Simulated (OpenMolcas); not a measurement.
**A workflow on triplet HNO2**

We compute the energy (UHF/STO-3G), then a single-point energy (CASSCF(2,2)/STO-3G), then a single-point energy (CASPT2(2,2)/STO-3G), then a single-point energy (SC-NEVPT2(2,2)/STO-3G), then a single-point energy (MRCI(2,2)/STO-3G) of triplet HNO2. 

The calculation is run with OpenMolcas 26.06.

## (1) Starting point

HNO2: 4 atoms, total charge 0, spin state triplet. As SMILES of the parent species, `O=NO`. Geometry: relaxed at PBE0-D4/def2-TZVP. That shape belongs to the parent species and isn't relaxed for this state.

Bond lengths: O1–N2 1.162 Å, N2–O3 1.397 Å, O3–H4 0.967 Å. Angles: O1–N2–O3 111.2°, N2–O3–H4 102.9°.

## (2) The energy at UHF/STO-3G (run 1)

step1.input

```
>>> EXPORT MOLCAS_PRINT=2
&GATEWAY
BasLib=$CurrDir
BasisSet
O.STO-3G....
O1 0.413650 0.047230 1.437260 angstrom
O3 -0.362650 0.434660 -0.492650 angstrom
End of Basis
BasisSet
N.STO-3G....
N2 0.320150 -0.419400 0.377370 angstrom
End of Basis
BasisSet
H.STO-3G....
H4 -0.371140 -0.062490 -1.321980 angstrom
End of Basis
&SEWARD
&SCF
UHF
Spin=3
Scramble=0.25
PrOrbitals=1 1
```

The basis set STO-3G is read from a file made from the Basis Set Exchange's data (not shown).

Launch:

```bash
export MOLCAS_MEM=1860
pymolcas step1.input > step1.log
```

Log (excerpt; [...] marks lines left out):

```text
--- Start Module: gateway ---
[...]
--- Stop Module: gateway /rc=_RC_ALL_IS_WELL_ ---
--- Start Module: seward ---
[...]
      Basis functions           16
--- Stop Module: seward /rc=_RC_ALL_IS_WELL_ ---
--- Start Module: scf ---
[...]
       Convergence after  21 Iterations
[...]
::    Total SCF energy                               -201.8694846706
[...]
      Total spin, S                                     1.0069474484
[...]
      Total electronic charge=   24.000000
      Total            charge=   -0.000000
[...]
      Dipole Moment (debye):
      Origin of the operator (angstrom)=    0.1048    0.0377    0.4055
                   X= -2.8117E-01               Y= -3.0572E-01               Z= -1.4180E+00           Total=  1.4776E+00
      Quadrupole Moment (debye*angstrom):
[...]
--- Stop Module: scf /rc=_RC_ALL_IS_WELL_ ---
[...]
```

It took 1.7 s on 1 thread of Intel Xeon Platinum 8488C (Sapphire Rapids), shared host; peak memory 0.37 GiB.

## (3) A single-point energy at CASSCF(2,2)/STO-3G (run 2)

step2.input

```
>>> EXPORT MOLCAS_PRINT=2
&GATEWAY
BasLib=$CurrDir
BasisSet
O.STO-3G....
O1 0.413650 0.047230 1.437260 angstrom
O3 -0.362650 0.434660 -0.492650 angstrom
End of Basis
BasisSet
N.STO-3G....
N2 0.320150 -0.419400 0.377370 angstrom
End of Basis
BasisSet
H.STO-3G....
H4 -0.371140 -0.062490 -1.321980 angstrom
End of Basis
&SEWARD
&RASSCF
FileOrb=$CurrDir/step1.UnaOrb
Spin=3
Nactel=2 0 0
Inactive=11
Ras2=2
OrbListing=Nothing
```

The basis set STO-3G is read from a file made from the Basis Set Exchange's data (not shown).

Launch:

```bash
export MOLCAS_MEM=1860
pymolcas step2.input > step2.log
```

Log (excerpt; [...] marks lines left out):

```text
--- Start Module: gateway ---
[...]
--- Stop Module: gateway /rc=_RC_ALL_IS_WELL_ ---
--- Start Module: seward ---
[...]
      Basis functions           16
--- Stop Module: seward /rc=_RC_ALL_IS_WELL_ ---
--- Start Module: rasscf ---
[...]
      Number of active orbitals                  2
[...]
      Spin quantum number                      1.0
[...]
      Active orbitals                            2
[...]
      Number of CSFs                             1
[...]
      Number of root(s) required                 1
[...]
      Convergence after 13 iterations
[...]
      printout of CI-coefficients larger than  0.05 for root  1
      energy=    -201.864602
      conf/sym  11     Coeff  Weight
             1  uu   1.00000 1.00000
      Natural orbitals and occupation numbers for root  1
      sym 1:   1.000000   1.000000
      ************************************************************************************************************************
      *                                                    Final results                                                     *
[...]
::    RASSCF root number  1 Total energy:   -201.86460196
[...]
      Total electronic charge=   24.000000
      Total            charge=   -0.000000
[...]
      Dipole Moment (debye):
      Origin of the operator (angstrom)=    0.1048    0.0377    0.4055
                   X= -3.0009E-01               Y= -2.8673E-01               Z= -1.4496E+00           Total=  1.5079E+00
      Quadrupole Moment (debye*angstrom):
[...]
--- Stop Module: rasscf /rc=_RC_ALL_IS_WELL_ ---
[...]
```

Run time: 1.7 s. Hardware: 1 thread of Intel Xeon Platinum 8488C (Sapphire Rapids), shared host; peak memory 0.37 GiB.

## (4) A single-point energy at CASPT2(2,2)/STO-3G (run 3)

step3.input

```
&GATEWAY
BasLib = $CurrDir
BasisSet
O.STO-3G....
O1 0.413650 0.047230 1.437260 angstrom
O3 -0.362650 0.434660 -0.492650 angstrom
End of Basis
BasisSet
N.STO-3G....
N2 0.320150 -0.419400 0.377370 angstrom
End of Basis
BasisSet
H.STO-3G....
H4 -0.371140 -0.062490 -1.321980 angstrom
End of Basis
&SEWARD
&RASSCF
FileOrb = $CurrDir/step2.RasOrb
Spin = 3
Nactel = 2 0 0
Inactive = 11
Ras2 = 2
OrbListing = Nothing
&CASPT2
Imaginary = 0.1
Frozen = 3
```

The basis set STO-3G is read from a file made from the Basis Set Exchange's data (not shown).

Launch:

```bash
export MOLCAS_MEM=1860
pymolcas step3.input > step3.log
```

Log (excerpt; [...] marks lines left out):

```text
--- Start Module: gateway ---
[...]
--- Stop Module: gateway /rc=_RC_ALL_IS_WELL_ ---
[...]
      Basis functions           16
[...]
--- Start Module: rasscf ---
[...]
      Number of active orbitals                  2
[...]
      Spin quantum number                      1.0
[...]
      Active orbitals                            2
[...]
      Number of CSFs                             1
[...]
      Number of root(s) required                 1
[...]
      Convergence after  4 iterations
[...]
      printout of CI-coefficients larger than  0.05 for root  1
      energy=    -201.864602
      conf/sym  11     Coeff  Weight
             1  uu   1.00000 1.00000
      Natural orbitals and occupation numbers for root  1
      sym 1:   1.000000   1.000000
      ************************************************************************************************************************
      *                                                    Final results                                                     *
[...]
::    RASSCF root number  1 Total energy:   -201.86460196
[...]
      Total electronic charge=   24.000000
      Total            charge=   -0.000000
[...]
      Dipole Moment (debye):
      Origin of the operator (angstrom)=    0.1048    0.0377    0.4055
                   X= -3.0009E-01               Y= -2.8673E-01               Z= -1.4496E+00           Total=  1.5079E+00
      Quadrupole Moment (debye*angstrom):
[...]
--- Stop Module: rasscf /rc=_RC_ALL_IS_WELL_ ---
--- Start Module: caspt2 ---
[...]
 ###    WARNING: User changed nr of frozen orbitals.                         ###
 ###############################################################################
[...]
      E2 (Variational):          -0.1084792770
      Total energy:            -201.9730812350
[...]
      Reference weight:           0.95402
[...]
::    CASPT2 Root  1     Total energy:   -201.97308123
[...]
--- Stop Module: caspt2 /rc=_RC_ALL_IS_WELL_ ---
[...]
```

It took 1.6 s on 1 thread of Intel Xeon Platinum 8488C (Sapphire Rapids), shared host; peak memory 0.37 GiB.

(Part 1 of 2 ends here.)
